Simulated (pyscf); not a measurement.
Routes from :HSi–NH–SiH₃ (SMILES [SiH]N[SiH3]) [singlet]

Candidate steps mostly break at most two bonds and form at most two; the H₂ loss below breaks three (N–H, the silylene's Si–H and one Si–H of SiH₃) and forms two (H–H and a new Si–H on the silyl group). Each was searched with GFN2-xTB (tblite) first. PySCF, gas phase, ωB97X-D3(BJ)/def2-SVP geometries. Energies: ωB97M-D3(BJ)/def2-TZVP, kcal/mol, from the reactant's lowest minimum found, singlet surface; ΔG‡ with ideal gas, 1 atm, RRHO with modes under 100 cm⁻¹ raised to 100, one conformer, R ln 2 for chiral ones without a mode under 150 cm⁻¹.

```tsv
products	type	ΔE‡	ΔE	ΔG‡ 298 K	ΔG‡ 900 K	ν‡ (cm⁻¹)
HN=Si: [singlet] + SiH₄	elimination	41.5	+26.1	40.8	42.6	383i
:Si=N–SiH₃ [singlet] + H₂	multi-bond step	69.5	+13.1	66.2	69.0	1816i
```

Plain bond fissions and candidates not yet searched are not listed, and one of them may be faster. Each barrier is that of the saddle found; lower ones may exist.
